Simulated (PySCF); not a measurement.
PySCF input:

```python
from pyscf import gto, scf, dft

mol = gto.M(
    atom='''
    C    -1.20822218   -0.14697636   -0.13555230
    C     0.18225778    0.00356720    0.02923127
    C     1.40777216    0.15861700    0.16390502
    H    -1.45787510   -0.96896555   -0.81442730
    H    -1.56493239    0.78362294   -0.63542508
    H    -1.73558195   -0.19599924    0.82275481
    H     2.46754283    0.29009483    0.28159360
    ''',
    basis='def2-tzvpd',
    charge=1,
    spin=1,
    verbose=4,
)

mf = dft.UKS(mol, xc='m06l').density_fit(auxbasis='def2-universal-jkfit')
mf.grids.level = 4
mf.conv_tol = 1e-9
mf.max_cycle = 100
mf.max_memory = 1500
mf.kernel()
if not mf.converged:
    mf = mf.newton()
    mf.kernel(mf.make_rdm1())
for _ in range(2):
    mo, _, stable, _ = mf.stability(return_status=True)
    if stable:
        break
    mf.kernel(mf.make_rdm1(mo, mf.mo_occ))
mf.analyze()
```

Task: Predict the final energy.

Result: -116.31670 Eh (M06-L/def2-TZVPD).
